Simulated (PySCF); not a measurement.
Species: 3-chloropropanoic acid, C₃H₅ClO₂.
Bonds: O1–C2 (double), C2–O3, C2–C4, C4–C5, C5–Cl6. Hydrogens: H7 on O3; H8, H9 on C4; H10, H11 on C5.

Method: core-valence-separated Tamm–Dancoff BHandHLYP/aug-pcX-1 (pcseg-1 on H, def2-SVPD on Cl) in PySCF, non-relativistic, gas phase, PBE0-D3(BJ)/def2-SVP geometry.

Computed oxygen K-edge spectrum, Gaussian lines of 0.6 eV full width, highest printed point 100; it ends one width below the last computed root. BHandHLYP without relativity tends to put these K edges a few eV too low, so spacings mean more than positions.

```tsv
photon energy (eV)	absorption
528.8	1
529.0	9
529.2	38
529.4	84
529.6	100
529.8	65
530.0	23
530.2	4
530.4	0
530.6	0
530.8	0
531.0	0
531.2	0
531.4	0
531.6	0
531.8	0
532.0	0
532.2	0
532.4	0
532.6	1
532.8	10
533.0	39
533.2	83
533.4	100
533.6	68
533.8	29
534.0	14
534.2	11
534.4	9
534.6	9
534.8	10
535.0	8
535.2	7
535.4	12
```

**Question.** Assign the maxima to core holes.

**Answer.** 3 maxima:
- 529.6 eV: O1 (acid carbonyl oxygen), 529.56 eV, f = 0.045, 1s→π*, 100 % of the height at the exact maximum
- 533.4 eV: O3 (acid hydroxyl oxygen), 533.41 eV, f = 0.025, 54 % of the height at the exact maximum; O3 (acid hydroxyl oxygen), 533.29 eV, f = 0.019, 41 % of the height at the exact maximum
- 534.8 eV: O1 (acid carbonyl oxygen), 534.82 eV, f = 0.003, 65 % of the height at the exact maximum; O1 (acid carbonyl oxygen), 534.76 eV, f = 0.001, 28 % of the height at the exact maximum

Further lines of some strength in the range: O1, 534.13 eV, f = 0.005.

Roots within 0.03 eV on the same or equivalent atoms count as one line; shares under 12 % aren't listed.

Vibrational structure and lifetime widths aren't in the curve. The ionisation threshold wasn't computed; near and above it a finite basis only mimics Rydberg series and continuum.

Hardware: an Arm Neoverse N1 with one thread, on a shared host. Cost: 22 s of wall time.

The values belong to the conformer `[O:1]=[C:2]([OH:3])[CH2:4][CH2:5][Cl:6]`: O1–C2–C4–C5 -3°, C2–C4–C5–Cl6 179°, H–O3–C2–O1 0°.
